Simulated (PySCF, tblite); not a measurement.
# C₂H₆N₂: deprotonation, part 3 of 3

tblite 0.8.0 and PySCF 2.14.0. Atoms count from 0. Earlier steps stand in the parts before.

## Step 16: Single point (C2H5N2−, C=NN[CH2-]): wB97X-D3(BJ)/ma-def2-TZVP

Geometry: PBE0-D3(BJ)/def2-SVP.

The job: settings as JSON, then the geometry in Å.

```
{"job": {"kind": "sp", "xc": "wB97X", "basis": "ma-def2-TZVP", "d3": "d3bj", "grid": 2}, "charge": -1, "multiplicity": 1}
C      2.010996     0.179401     0.090592
N      0.883226    -0.441482     0.331891
N     -0.245547     0.189731     0.341912
C     -1.571626    -0.383955     0.236353
H      2.941282    -0.394937     0.102097
H      2.056207     1.268952    -0.108258
H     -0.179239     1.200047     0.165398
H     -1.414712    -1.459870     0.008742
H     -2.042255    -0.361199     1.256536
```

The log of the run:

```text
coarse grid: 7400 points
cycle   1  E = -188.7026067790  dE =  4.581e-01  |g| = 4.101e-01  |ddm| = 2.358e+00
cycle   2  E = -188.7342900599  dE = -3.168e-02  |g| = 3.480e-01  |ddm| = 4.018e+00
cycle   3  E = -188.7645366231  dE = -3.025e-02  |g| = 5.502e-02  |ddm| = 1.717e+00
cycle   4  E = -188.7654020127  dE = -8.654e-04  |g| = 3.987e-02  |ddm| = 2.026e-01
cycle   5  E = -188.7658502345  dE = -4.482e-04  |g| = 9.994e-03  |ddm| = 6.916e-02
cycle   6  E = -188.7659311044  dE = -8.087e-05  |g| = 4.010e-03  |ddm| = 6.966e-02
cycle   7  E = -188.7659507892  dE = -1.968e-05  |g| = 1.683e-03  |ddm| = 5.532e-02
cycle   8  E = -188.7659564098  dE = -5.621e-06  |g| = 5.770e-04  |ddm| = 4.778e-02
final grid: 71264 points
cycle   9  E = -188.7526755526  dE = -2.858e-05  |g| = 1.881e-03  |ddm| = 4.927e-02
cycle  10  E = -188.7526765517  dE = -9.991e-07  |g| = 1.232e-03  |ddm| = 3.063e-02
cycle  11  E = -188.7526769624  dE = -4.107e-07  |g| = 3.454e-04  |ddm| = 4.861e-03
cycle  12  E = -188.7526770616  dE = -9.922e-08  |g| = 2.154e-04  |ddm| = 8.961e-03
cycle  13  E = -188.7526770911  dE = -2.948e-08  |g| = 7.714e-05  |ddm| = 3.047e-03
cycle  14  E = -188.7526771094  dE = -1.829e-08  |g| = 4.270e-05  |ddm| = 3.871e-03
cycle  15  E = -188.7526771124  dE = -3.056e-09  |g| = 1.631e-05  |ddm| = 1.350e-03
converged SCF energy = -188.7526771124
```

Wall time 16 s (1 thread of Intel Xeon at 2.50GHz, shared host); peak memory 0.6 GiB.

## Step 17: Geometry optimisation with GFN2-xTB

This step treats C₂H₅N₂−, `[CH-]=NNC`.

The job: settings as JSON, then the geometry in Å.

```
{"job": {"kind": "relax", "xc": "GFN2-xTB", "basis": "xTB"}, "charge": -1, "multiplicity": 1}
C      1.958300     0.139400     0.073600
N      0.796300    -0.427700     0.047500
N     -0.295200     0.270200     0.018300
C     -1.525500    -0.356400     0.416300
H      2.053000     1.241000     0.086800
H     -0.247500     1.272000     0.223100
H     -2.388400     0.226700     0.094500
H     -1.567700    -1.351400    -0.032800
H     -1.585500    -0.520200     1.531900
```

The log of the run:

```text
step      E/eV     max force
  0    -345.40944    5.405
  1    -345.85250    2.791
  2    -345.93478    1.141
  3    -345.96933    0.631
  4    -345.99053    0.329
  5    -345.99774    0.304
  6    -346.00744    0.306
  7    -346.01219    0.286
  8    -346.01676    0.226
  9    -346.02029    0.189
 10    -346.02310    0.154
 11    -346.02472    0.136
 12    -346.02577    0.117
 13    -346.02654    0.070
 14    -346.02713    0.078
 15    -346.02769    0.079
 16    -346.02828    0.099
 17    -346.02896    0.092
 18    -346.02993    0.112
 19    -346.03139    0.141
 20    -346.03327    0.126
 21    -346.03519    0.148
 22    -346.03698    0.145
 23    -346.03866    0.112
 24    -346.04014    0.101
 25    -346.04125    0.097
 26    -346.04191    0.086
 27    -346.04233    0.080
 28    -346.04274    0.062
 29    -346.04327    0.076
 30    -346.04383    0.073
 31    -346.04428    0.060
 32    -346.04459    0.066
 33    -346.04490    0.063
 34    -346.04534    0.102
 35    -346.04585    0.088
 36    -346.04623    0.064
 37    -346.04638    0.022
 38    -346.04642    0.023
 39    -346.04646    0.019
 40    -346.04650    0.017
 41    -346.04654    0.020
 42    -346.04659    0.025
 43    -346.04664    0.023
 44    -346.04667    0.013
 45    -346.04669    0.008
```

Relaxation path: (not every step is listed)

```csv
step,energy from step 0 (eV),largest force (eV/Å)
0,0.0000,5.4054
1,-0.4431,2.7907
2,-0.5253,1.1411
3,-0.5599,0.6306
4,-0.5811,0.3291
5,-0.5883,0.3042
6,-0.5980,0.3060
7,-0.6027,0.2860
8,-0.6073,0.2260
11,-0.6153,0.1357
14,-0.6177,0.0784
17,-0.6195,0.0919
20,-0.6238,0.1256
23,-0.6292,0.1116
26,-0.6325,0.0856
29,-0.6338,0.0765
32,-0.6352,0.0660
35,-0.6364,0.0878
38,-0.6370,0.0230
40,-0.6371,0.0173
41,-0.6371,0.0200
42,-0.6371,0.0255
43,-0.6372,0.0228
44,-0.6372,0.0132
45,-0.6372,0.0082
```

Distances of close pairs at the start and the end, largest changes first:

```csv
bond,before (Å),after (Å),change (Å)
N1–N2,1.296,1.497,+0.201
C0–H4,1.106,1.184,+0.078
C0–N1,1.293,1.252,-0.041
C3–H8,1.129,1.111,-0.018
C3–H6,1.090,1.102,+0.012
N2–H5,1.024,1.033,+0.009
N2–C3,1.437,1.436,-0.001
C3–H7,1.092,1.092,-0.001
```

The end geometry stands in the next job.

## Step 18: Infrared spectrum with GFN2-xTB

The job: settings as JSON, then the geometry in Å.

```
{"job": {"kind": "ir", "xc": "GFN2-xTB", "basis": "xTB"}, "charge": -1, "multiplicity": 1}
C      1.957253     0.059151     0.137204
N      0.859632    -0.467702    -0.155737
N     -0.408102     0.321841    -0.252822
C     -1.492217    -0.332219     0.423742
H      1.914712     1.215824     0.385714
H     -0.248636     1.263348     0.140700
H     -2.445019     0.176425     0.204168
H     -1.549271    -1.355476     0.047436
H     -1.390644    -0.387531     1.528806
```

The log of the run:

```text
mode    cm-1     km/mol
  1     113.9      2.53
  2     182.8      1.25
  3     294.1      9.00
  4     410.7    134.46
  5     611.7    249.27
  6     851.4     21.54
  7     887.9     70.55
  8    1039.6     37.27
  9    1110.5      3.49
 10    1139.3      1.75
 11    1228.5     18.15
 12    1349.7      9.04
 13    1396.4     36.63
 14    1490.0      8.46
 15    1510.8      6.44
 16    1575.5    145.42
 17    1961.0   1177.53
 18    2691.7    232.69
 19    2820.3    235.94
 20    2978.3     55.39
 21    3043.3    155.08
ZPE 171.589  H(298)-E 187.861  G(298)-E 99.977 kJ/mol  S 294.76 J/(mol K)
```

Which atoms move in the most intense modes:

```csv
cm⁻¹,km/mol,atoms
411,134.5,"N2 28 %, N1 27 %, H4 14 %, C0 13 %"
612,249.3,"N1 48 %, N2 15 %, C0 13 %, H5 13 %"
888,70.5,"H5 47 %, N2 12 %, H7 12 %"
1576,145.4,"C0 49 %, N1 45 %"
1961,1177.5,H4 92 %
2692,232.7,H8 89 %
2820,235.9,H6 90 %
3043,155.1,H5 93 %
```

## Step 19: Geometry optimisation at PBE0-D3(BJ)/def2-SVP

This step treats C₂H₅N₂−, `[CH-]=NNC`.

Settings changed since step 18:

```diff
@@ -1,2 +1,2 @@
-{"job": {"kind": "ir", "xc": "GFN2-xTB", "basis": "xTB"}, "charge": -1, "multiplicity": 1}
+{"job": {"xc": "PBE0", "basis": "def2-SVP", "d3": "d3bj", "grid": 1, "kind": "geom"}, "charge": -1, "multiplicity": 1}
 C      1.957253     0.059151     0.137204
```

The log of the run:

```text
step   0  E = -188.23955520  max force = 0.048292
step   1  E = -188.24371895  max force = 0.021169
step   2  E = -188.24402609  max force = 0.012120
step   3  E = -188.24444821  max force = 0.003049
step   4  E = -188.24414690  max force = 0.005815
step   5  E = -188.24451054  max force = 0.002864
step   6  E = -188.24457282  max force = 0.000437
step   7  E = -188.24458312  max force = 0.000309
optimisation converged
```

It took 36 s on 1 thread of Intel Xeon at 2.50GHz, shared host; peak memory 0.42 GiB.

Relaxation path: (the energy doesn't fall at every step)

```csv
step,energy from step 0 (eV),largest force component (eV/Å)
0,0.0000,2.4833
1,-0.1133,1.0886
2,-0.1217,0.6232
3,-0.1331,0.1568
4,-0.1249,0.2990
5,-0.1348,0.1473
6,-0.1365,0.0225
7,-0.1368,0.0159
```

Close pairs (by a distance rule), those that changed most:

```csv
bond,before (Å),after (Å),change (Å)
N1–N2,1.497,1.425,-0.072
C0–N1,1.252,1.287,+0.035
C3–H7,1.092,1.103,+0.011
C3–H8,1.111,1.119,+0.008
C0–H4,1.184,1.179,-0.005
C3–H6,1.102,1.106,+0.004
N2–H5,1.033,1.037,+0.004
N2–C3,1.436,1.436,-0.000
```

The final coordinates are the input of the step that follows.

```csv
at the end point,value
point group (found at 0.08 Å tolerance),C1
"rotational constants (GHz, main isotopes)","31.937, 5.052, 4.809"
```

## Step 20: Harmonic vibrations (C₂H₅N₂−, [CH-]=NNC): PBE0-D3(BJ)/def2-SVP

The job: settings as JSON, then the geometry in Å.

```
{"job": {"xc": "PBE0", "basis": "def2-SVP", "d3": "d3bj", "grid": 2, "kind": "hessian"}, "charge": -1, "multiplicity": 1}
C      1.938226     0.091125     0.178890
N      0.830107    -0.484664    -0.133463
N     -0.356558     0.292497    -0.266234
C     -1.459001    -0.324657     0.415304
H      1.718310     1.234509     0.362878
H     -0.155386     1.230321     0.127148
H     -2.399011     0.226906     0.225117
H     -1.578965    -1.349982     0.026902
H     -1.339403    -0.422273     1.523312
```

The log of the run:

```text
coarse grid: 7400 points
cycle   1  E = -188.1599271724  dE =  2.653e-01  |g| = 4.316e-01  |ddm| = 3.118e+00
cycle   2  E = -188.1412764200  dE =  1.865e-02  |g| = 5.137e-01  |ddm| = 2.694e+00
cycle   3  E = -188.2243533962  dE = -8.308e-02  |g| = 6.754e-02  |ddm| = 1.614e+00
cycle   4  E = -188.2250810844  dE = -7.277e-04  |g| = 4.024e-02  |ddm| = 1.070e-01
cycle   5  E = -188.2254221772  dE = -3.411e-04  |g| = 7.671e-03  |ddm| = 4.008e-02
cycle   6  E = -188.2254308764  dE = -8.699e-06  |g| = 4.501e-03  |ddm| = 1.235e-02
cycle   7  E = -188.2254357357  dE = -4.859e-06  |g| = 1.057e-03  |ddm| = 5.377e-03
final grid: 71264 points
cycle   8  E = -188.2445562509  dE = -1.312e-05  |g| = 6.833e-03  |ddm| = 1.969e-02
cycle   9  E = -188.2445355494  dE =  2.070e-05  |g| = 1.161e-02  |ddm| = 2.126e-02
cycle  10  E = -188.2445673802  dE = -3.183e-05  |g| = 1.759e-03  |ddm| = 1.311e-02
cycle  11  E = -188.2445681656  dE = -7.854e-07  |g| = 1.822e-04  |ddm| = 2.202e-03
cycle  12  E = -188.2445681707  dE = -5.143e-09  |g| = 9.446e-05  |ddm| = 2.243e-04
cycle  13  E = -188.2445681727  dE = -1.950e-09  |g| = 2.928e-05  |ddm| = 1.609e-04
cycle  14  E = -188.2445681729  dE = -2.090e-10  |g| = 3.465e-06  |ddm| = 4.523e-05
cycle  15  E = -188.2445681729  dE = -3.013e-12  |g| = 9.105e-07  |ddm| = 1.113e-05
converged SCF energy = -188.2445681729

mode    cm-1
  1     146.6
  2     222.8
  3     389.8
  4     616.6
  5     746.6
  6     892.1
  7     945.9
  8    1105.9
  9    1147.2
 10    1203.9
 11    1290.1
 12    1391.0
 13    1411.0
 14    1447.9
 15    1483.4
 16    1602.3
 17    2296.7
 18    2882.1
 19    3030.0
 20    3104.6
 21    3244.3
ZPE 183.034  H(298)-E 198.055  G(298)-E 112.702 kJ/mol  S 286.28 J/(mol K)
```

Run time: 2.4 min. Hardware: 1 thread of Intel Xeon at 2.50GHz, shared host; peak memory 1.2 GiB.

Zero-point energy 183.03 kJ/mol (xTB gave 171.59).

## Step 21: Single point (C₂H₅N₂−, [CH-]=NNC): wB97X-D3(BJ)/ma-def2-TZVP

Geometry: PBE0-D3(BJ)/def2-SVP.

Settings changed since step 20:

```diff
@@ -1,2 +1,2 @@
-{"job": {"xc": "PBE0", "basis": "def2-SVP", "d3": "d3bj", "grid": 2, "kind": "hessian"}, "charge": -1, "multiplicity": 1}
+{"job": {"kind": "sp", "xc": "wB97X", "basis": "ma-def2-TZVP", "d3": "d3bj", "grid": 2}, "charge": -1, "multiplicity": 1}
 C      1.938226     0.091125     0.178890
```

The log of the run:

```text
coarse grid: 7400 points
cycle   1  E = -188.7227466846  dE =  2.746e-01  |g| = 3.958e-01  |ddm| = 2.209e+00
cycle   2  E = -188.7558585944  dE = -3.311e-02  |g| = 3.219e-01  |ddm| = 1.879e+00
cycle   3  E = -188.7810221852  dE = -2.516e-02  |g| = 5.291e-02  |ddm| = 6.612e-01
cycle   4  E = -188.7815940798  dE = -5.719e-04  |g| = 3.305e-02  |ddm| = 1.336e-01
cycle   5  E = -188.7818530413  dE = -2.590e-04  |g| = 9.202e-03  |ddm| = 8.828e-02
cycle   6  E = -188.7818862162  dE = -3.317e-05  |g| = 3.361e-03  |ddm| = 3.912e-02
cycle   7  E = -188.7818920938  dE = -5.878e-06  |g| = 1.512e-03  |ddm| = 1.805e-02
final grid: 71264 points
cycle   8  E = -188.7674355369  dE = -3.359e-05  |g| = 3.130e-03  |ddm| = 3.575e-02
cycle   9  E = -188.7674363448  dE = -8.079e-07  |g| = 3.266e-03  |ddm| = 7.636e-03
cycle  10  E = -188.7674385918  dE = -2.247e-06  |g| = 4.660e-04  |ddm| = 3.286e-03
cycle  11  E = -188.7674387238  dE = -1.319e-07  |g| = 3.281e-04  |ddm| = 2.069e-03
cycle  12  E = -188.7674387696  dE = -4.583e-08  |g| = 9.035e-05  |ddm| = 1.450e-03
cycle  13  E = -188.7674387795  dE = -9.898e-09  |g| = 5.495e-05  |ddm| = 1.142e-03
converged SCF energy = -188.7674387795
```

Wall time 14 s (1 thread of Intel Xeon at 2.50GHz, shared host); peak memory 0.6 GiB.

## Step 22: Deprotonation: wB97X-D3(BJ)/ma-def2-TZVP

This step combines the energies above: geometries from PBE0-D3(BJ)/def2-SVP, zero-point and thermal terms from PBE0-D3(BJ)/def2-SVP.

The job: settings as JSON, then the geometry in Å.

```
{"job": {"kind": "ac", "geom": {"xc": "PBE0", "basis": "def2-SVP", "d3": "d3bj", "grid": 1}, "hess": 1, "level": {"xc": "wB97X", "basis": "ma-def2-TZVP", "d3": "d3bj"}}, "charge": 0, "multiplicity": 1}
C      1.942074     0.145478     0.078843
N      0.807004    -0.436314     0.070471
N     -0.312628     0.277831     0.015134
C     -1.523025    -0.371020     0.436899
H      2.842256    -0.474237     0.077076
H      2.056223     1.244839     0.075483
H     -0.236509     1.273753     0.231901
H     -2.388870     0.220858     0.105499
H     -1.579184    -1.360413    -0.037821
H     -1.594499    -0.513339     1.533162
```

Output (the driver's rows laid out field by field):

```text
deprotonation site by site, wB97X-D3(BJ)/ma-def2-TZVP // PBE0-D3(BJ)/def2-SVP

row 1
  formula                 C2H5N2
  charge                  -1
  multiplicity            1
  smiles                  C=N[N-]C
  kept                    yes
  pieces                  1
  point_group             Cs
  atom                    2
  element                 N
  electronic              1602.58
  enthalpy                1566.08
  free_energy             1533.77
  share_gas               1.0

row 2
  formula                 C2H5N2
  charge                  -1
  multiplicity            1
  smiles                  C=NN[CH2-]
  kept                    yes
  pieces                  1
  point_group             C1
  atom                    3
  element                 C
  electronic              1745.16
  enthalpy                1707.45
  free_energy             1674.93
  share_gas               1.861e-25

row 3
  formula                 C2H5N2
  charge                  -1
  multiplicity            1
  smiles                  [CH-]=NNC
  kept                    yes
  pieces                  1
  point_group             C1
  atom                    0
  element                 C
  electronic              1706.4
  enthalpy                1670.53
  free_energy             1639.06
  share_gas               3.581e-19
```

Run time: 14 min. Hardware: 1 thread of Intel Xeon at 2.50GHz, shared host; peak memory 0.6 GiB.

Energy needed to remove a proton (kJ/mol, gas phase, 298 K for the thermal columns):

```csv
site,product,electronic,enthalpy,free energy
N2,C=N[N-]C,1602.6,1566.1,1533.8
C3,C=NN[CH2-],1745.2,1707.5,1674.9
C0,[CH-]=NNC,1706.4,1670.5,1639.1
```

## Step 23: What came out

What follows sums up all 3 parts.

| quantity | value |
| --- | --- |
| strongest single infrared mode (GFN2-xTB) | 2915 cm⁻¹, 120 km/mol |
| zero-point energy (GFN2-xTB) | 51.6 kcal/mol |
| point group | C1 |
| rotational constants (main isotopes) | 39.98, 4.65, 4.33 GHz |
| ΔH of deprotonation, N2 (wB97X-D3(BJ)/ma-def2-TZVP) | 1566.1 kJ/mol |
| ΔH of deprotonation, C3 (wB97X-D3(BJ)/ma-def2-TZVP) | 1707.5 kJ/mol |
| ΔH of deprotonation, C0 (wB97X-D3(BJ)/ma-def2-TZVP) | 1670.5 kJ/mol |

In words: No mode is imaginary among the 24: a minimum at this level. The strongest single mode, at 2915 cm⁻¹, moves mainly H5. GFN2-xTB is a fitted tight-binding method: band positions and strengths are rough. Its intensities can rank the bands wrongly. The optimisation took 4 steps and gained 0.033 eV; among the close pairs (by a distance rule), C0–H4 changed most, from 1.074 to 1.093 Å (PBE0/def2-SVP). At wB97X-D3(BJ)/ma-def2-TZVP the ΔH of deprotonation runs from 1566.1 kJ/mol (N2) to 1707.5 kJ/mol (C3).
